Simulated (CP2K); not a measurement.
**C2F3 (SMILES F[C]=C(F)F) at PM6**

Aim: the vertical electron affinity of C2F3 at PM6, from 2 runs. 

Program for the calculation: CP2K 2026.2.

2 further runs of the same task are left out: 2 that didn't finish.

## 1. The structure to begin with

The species is C2F3 (5 atoms), meant as a doublet with charge 0. SMILES: `F[C]=C(F)F`. Geometry: relaxed at PBE0-D4/def2-TZVP.

Bond lengths: F1–C2 1.297 Å, C2–C3 1.311 Å, C3–F4 1.317 Å, C3–F5 1.311 Å. Angles: F1–C2–C3 129.8°, C2–C3–F4 124.9°, C2–C3–F5 123.2°, F4–C3–F5 111.9°.

## 2. The energy at PM6

The input, job.inp:

```
&GLOBAL
 PROJECT_NAME job
 RUN_TYPE ENERGY
 PRINT_LEVEL MEDIUM
&END

&FORCE_EVAL
 METHOD QS
 &DFT
  MULTIPLICITY 2
  SPIN_POLARIZED T
  &QS
   METHOD PM6
   EPS_DEFAULT 1.0E-10
   &SE
    &COULOMB
     CUTOFF [angstrom] 50
     RC_RANGE [angstrom] 0
    &END
    &EXCHANGE
     CUTOFF [angstrom] 50
     RC_RANGE [angstrom] 0
    &END
   &END
  &END
  &POISSON
   PERIODIC NONE
   POISSON_SOLVER ANALYTIC
  &END
  &SCF
   SCF_GUESS ATOMIC
   EPS_SCF 1.0E-06
   MAX_SCF 100
   ADDED_MOS 8
   &DIAGONALIZATION
    ALGORITHM STANDARD
   &END
   &MIXING
    METHOD DIRECT_P_MIXING
    ALPHA 0.4
   &END
  &END
  &PRINT
   &MOMENTS
    PERIODIC F
    REFERENCE COM
    MAX_MOMENT 1
   &END
   &MO ON
    ENERGIES T
    OCCUPATION_NUMBERS T
    NDIGITS 6
    &EACH
     QS_SCF 0
    &END
    ADD_LAST NUMERIC
   &END
   &HIRSHFELD OFF
   &END
  &END
 &END
 &SUBSYS
  &CELL
   ABC 11.4 12.4 12.5
   PERIODIC NONE
  &END
  &COORD
   F      0.577720    -1.033470     1.511080
   C      0.506940     0.038840     0.785720
   C     -0.126500     0.247860    -0.343200
   F     -0.848620    -0.650470    -0.980670
   F     -0.109540     1.397240    -0.972920
  &END
  &TOPOLOGY
   &CENTER_COORDINATES
   &END
  &END
 &END
&END
```

On the command line:

```sh
$ OMP_NUM_THREADS=1 cp2k.psmp -i job.inp -o job.out
```

Standard output:

```text
CP2K| version string:                                       CP2K version 2026.2
[...]
 GLOBAL| Method name                                                        CP2K
[...]
 GLOBAL| Run type                                                         ENERGY
[...]
 *** WARNING in qs_environment.F:2191 :: More ADDED_MOs requested for beta ***
 *** spin than available.                                                  ***
 *** WARNING in qs_environment.F:2210 :: More added MOs requested than     ***
 *** available. The full set of unoccupied MOs will be used. Use           ***
 *** 'ADDED_MOS -1' to always use all available MOs and to get rid of this ***
[...]
                             - Atoms:                                          5
[...]
                             - Spherical basis functions:                     20
[...]
 Number of electrons:                                                         15
[...]
     1 P_Mix/Diag. 0.40E+00    0.0     0.35772303       -56.4781142828 -5.65E+01
[...]
    25 DIIS/Diag.  0.38E-06    0.0     0.00000047       -60.7912660327 -7.98E-12
  *** SCF run converged in    25 steps ***
  Core-core repulsion energy [eV]:                           2039.71100435754579
  Core Hamiltonian energy [eV]:                             -2749.90235315674499
  Two-electron integral energy [eV]:                        -1888.04625268403424
  Electronic energy [eV]:                                   -3693.92547949876143
  Total energy [eV]:                                        -1654.21447514121610
  Atomic reference energy [eV]:                              1652.15433796521984
  Heat of formation [kcal/mol]:                               -47.50789565137499
[...]
 SE_DIPOLE| Moment [Debye]          0.79607321       0.36704541       1.05888483
 SE_DIPOLE| Derivative [a.u.]       0.00000000       0.00000000       0.00000000
 ENERGY| Total FORCE_EVAL ( QS ) energy [hartree]            -60.791266032677370
[...]
```

Wall time 1.5 s (1 thread of Intel Xeon at 2.70GHz, shared host); peak memory 0.18 GiB.

## 3. The singlet anion

The input, calc.inp:

```
&GLOBAL
   PROJECT calc
   RUN_TYPE ENERGY
   PRINT_LEVEL MEDIUM
&END GLOBAL

&FORCE_EVAL
   METHOD QUICKSTEP
   &DFT
      CHARGE -1
      MULTIPLICITY 1
      &QS
         METHOD PM6
         EPS_DEFAULT 1.0E-10
         &SE
            &COULOMB
               CUTOFF [angstrom] 50
               RC_RANGE [angstrom] 0
            &END COULOMB
            &EXCHANGE
               CUTOFF [angstrom] 50
               RC_RANGE [angstrom] 0
            &END EXCHANGE
         &END SE
      &END QS
      &POISSON
         PERIODIC NONE
         POISSON_SOLVER ANALYTIC
      &END POISSON
      &SCF
         SCF_GUESS ATOMIC
         EPS_SCF 1.0E-06
         MAX_SCF 100
         ADDED_MOS 8
         &DIAGONALIZATION
            ALGORITHM STANDARD
         &END DIAGONALIZATION
         &MIXING
            METHOD DIRECT_P_MIXING
            ALPHA 0.4
         &END MIXING
      &END SCF
      &PRINT
         &MOMENTS
            PERIODIC F
            REFERENCE COM
            MAX_MOMENT 1
         &END MOMENTS
         &MO ON
            ENERGIES T
            OCCUPATION_NUMBERS T
            NDIGITS 6
            &EACH
               QS_SCF 0
            &END EACH
            ADD_LAST NUMERIC
         &END MO
         &HIRSHFELD OFF
         &END HIRSHFELD
      &END PRINT
   &END DFT
   &SUBSYS
      &CELL
         ABC [angstrom] 11.4 12.4 12.5
         PERIODIC NONE
      &END CELL
      &COORD
         F      0.577720    -1.033470     1.511080
         C      0.506940     0.038840     0.785720
         C     -0.126500     0.247860    -0.343200
         F     -0.848620    -0.650470    -0.980670
         F     -0.109540     1.397240    -0.972920
      &END COORD
      &TOPOLOGY
         &CENTER_COORDINATES
         &END CENTER_COORDINATES
      &END TOPOLOGY
   &END SUBSYS
&END FORCE_EVAL
```

On the command line:

```sh
$ OMP_NUM_THREADS=1 cp2k.psmp calc.inp > calc.out
```

Standard output:

```text
CP2K| version string:                                       CP2K version 2026.2
[...]
 GLOBAL| Method name                                                        CP2K
[...]
 GLOBAL| Run type                                                         ENERGY
[...]
 *** WARNING in qs_environment.F:2210 :: More added MOs requested than     ***
 *** available. The full set of unoccupied MOs will be used. Use           ***
 *** 'ADDED_MOS -1' to always use all available MOs and to get rid of this ***
[...]
                             - Atoms:                                          5
[...]
                             - Spherical basis functions:                     20
[...]
 Number of electrons:                                                         30
[...]
     1 P_Mix/Diag. 0.40E+00    0.0     0.65124598       -56.9405631631 -5.69E+01
[...]
    21 DIIS/Diag.  0.31E-06    0.0     0.00000075       -60.9118734513 -4.21E-12
  *** SCF run converged in    21 steps ***
  Core-core repulsion energy [eV]:                           2039.71100435754579
  Core Hamiltonian energy [eV]:                             -2811.90516884597309
  Two-electron integral energy [eV]:                        -1770.60441083298178
  Electronic energy [eV]:                                   -3697.20737426246342
  Total energy [eV]:                                        -1657.49636990491808
  Atomic reference energy [eV]:                              1652.15433796521984
  Heat of formation [kcal/mol]:                              -123.19019282527712
[...]
 SE_DIPOLE| Moment [Debye]          1.43413870       0.73355186       1.86642079
 SE_DIPOLE| Derivative [a.u.]       0.00000000       0.00000000       0.00000000
 ENERGY| Total FORCE_EVAL ( QS ) energy [hartree]            -60.911873451285786
[...]
```

It took 1.3 s on 1 thread of Intel Xeon at 2.70GHz, shared host; peak memory 0.19 GiB.

## 4. Results

At PM6:

| quantity | value |
| --- | --- |
| doublet C2F3: total energy | -60.79127 Eh |
| doublet C2F3: dipole moment | 1.37 D |
| doublet C2F3: HOMO energy (highest over α and β) | -10.40 eV |
| doublet C2F3: LUMO energy (lowest over α and β) | -2.98 eV |
| doublet C2F3: heat of formation | -47.5 kcal/mol |
| singlet anion: total energy | -60.91187 Eh |
| singlet anion: HOMO energy | -3.00 eV |
| singlet anion: LUMO energy | 7.72 eV |
| singlet anion: HOMO–LUMO gap | 10.72 eV |
| singlet anion: heat of formation | -123.2 kcal/mol |
| vertical electron affinity (to the singlet anion) | 3.282 eV |

What this shows: At fixed nuclei the extra electron is bound by 3.28 eV (317 kJ/mol). A minimal valence basis can't be trusted even for the sign of an electron affinity.
